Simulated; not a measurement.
Results of r²SCAN-D4 (plane waves, PAW) for rutile TiO2.

Settings: plane-wave cutoff 560 eV, 8×8×12 k mesh (along the axes of the cell as run), Fermi–Dirac smearing 0.01 eV, no spin polarisation, scalar-relativistic PAW data made under PBE.

Response to compression and expansion:

Shape and atoms are relaxed at each volume within the rutile symmetry (P4₂/mnm), so polar distortions, to which expanded rutile is prone, are left out.

| V (Å³/atom) | P (GPa) | direct gap at Γ (eV) | c (Å) | a (Å) |
|---|---|---|---|---|
| 9.917 | 10.54 | 2.287 | 2.926 | 4.510 |
| 10.123 | 4.96 | 2.255 | 2.938 | 4.547 |
| 10.330 | 0.00 | 2.230 | 2.950 | 4.584 |
| 10.537 | -4.40 | 2.212 | 2.960 | 4.621 |
| 10.743 | -8.25 | 2.202 | 2.970 | 4.659 |

The gap at Γ does not follow one straight line over these volumes.

Note: the bulk modulus comes from volumes at which shape and atoms were relaxed.

The program is an electronic-structure code.
